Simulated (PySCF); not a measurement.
**NO+ (nitrosonium) at B3LYP/aug-cc-pVTZ**

What is the vertical singlet–triplet gap of NO+ (nitrosonium) at B3LYP/aug-cc-pVTZ? 

Program for the calculation: PySCF 2.14.0.

2 further runs of the same task are left out: 2 set aside as unsound or not needed. Runs told in other sessions of the task aren't counted.

### 1 Starting point

NO+ has 2 atoms, charge +1, and is taken as a singlet. As SMILES, `N#[O+]`. Geometry: the measured bond length.

Bond lengths: N1–O2 1.063 Å.

### 2 The energy at B3LYP/aug-cc-pVTZ

Input file start.xyz:

```xyz
2

N      0.000000     0.000000     0.000000
O      0.000000     0.000000     1.063220
```

Input file calc.py:

```python
from pyscf import gto, dft

molecule = gto.M(
    atom='start.xyz',
    charge=1,
    verbose=3,
    spin=0,
    basis='aug-cc-pvtz',
    max_memory=1860,
)

mf = dft.RKS(molecule)
mf.xc = 'b3lyp'
mf.grids.level = 5
mf.conv_tol = 1e-10
mf.kernel()
if not mf.converged:
    mf = mf.newton().run(mf.mo_coeff, mf.mo_occ)

etot = mf.e_tot
print('E(%s) = %.9f' % ('B3LYP', etot))
```

The run is started by

```bash
$ OMP_NUM_THREADS=1 python calc.py
```

The program printed:

```text
converged SCF energy = -129.587202685252
E(B3LYP) = -129.587202685
```

Wall time 4.5 s (1 thread of Arm Neoverse V2, shared host); peak memory 0.42 GiB.

### 3 The triplet, same level

Input file input.py:

```python
from pyscf import gto, dft

system = gto.M(
    atom='''
N      0.000000     0.000000     0.000000
O      0.000000     0.000000     1.063220
''',
    spin=2,
    max_memory=1860,
    verbose=3,
    charge=1,
    basis='aug-cc-pvtz',
)

mf = dft.UKS(system, xc='b3lyp')
mf.conv_tol = 1e-10
mf.grids.level = 5
mf.kernel()
if not mf.converged:
    mf = mf.newton().run(mf.mo_coeff, mf.mo_occ)

e_tot = mf.e_tot
print('E = %.10f Eh' % e_tot)
```

The run is started by

```bash
$ OMP_NUM_THREADS=1 python input.py
```

The program printed:

```text
WARN: HOMO -0.106672394383754 >= LUMO -0.467284434621824

WARN: HOMO -0.688078231704775 >= LUMO -0.889034626239415

WARN: HOMO -0.690412550696426 >= LUMO -0.842713018347993

WARN: HOMO -0.630143169462791 >= LUMO -0.778773236259415

WARN: HOMO -0.629236463990875 >= LUMO -0.767330748052444

WARN: HOMO -0.630235606407233 >= LUMO -0.766168883666243

WARN: HOMO -0.630372828002731 >= LUMO -0.765841546603156

WARN: HOMO -0.630255007593654 >= LUMO -0.765635221589559

WARN: HOMO -0.630222214597289 >= LUMO -0.76560834400988

WARN: HOMO -0.630230402533268 >= LUMO -0.765605393091747

WARN: HOMO -0.630229266812787 >= LUMO -0.765605775164744

WARN: HOMO -0.630229018860867 >= LUMO -0.765605449318052

WARN: HOMO -0.63022916860556 >= LUMO -0.765605548011397

converged SCF energy = -129.307288421168  <S^2> = 2.0097268  2S+1 = 3.0064775
E = -129.3072884212 Eh
```

It took 9.9 s on 1 thread of Arm Neoverse V2, shared host; peak memory 0.43 GiB.

### 4 Results

Level: B3LYP/aug-cc-pVTZ.

| quantity | value |
| --- | --- |
| singlet: total energy | -129.58720 Eh |
| singlet: HOMO energy | -25.02 eV |
| singlet: LUMO energy | -13.46 eV |
| singlet: HOMO–LUMO gap | 11.56 eV |
| triplet: total energy | -129.30729 Eh |
| triplet: HOMO energy (highest over α and β) | -17.15 eV |
| triplet: ⟨S²⟩ | 2.010 |
| vertical energy of the triplet above the singlet | 7.617 eV |

What this shows: At this shape the triplet lies 7.62 eV (176 kcal/mol) above the singlet.
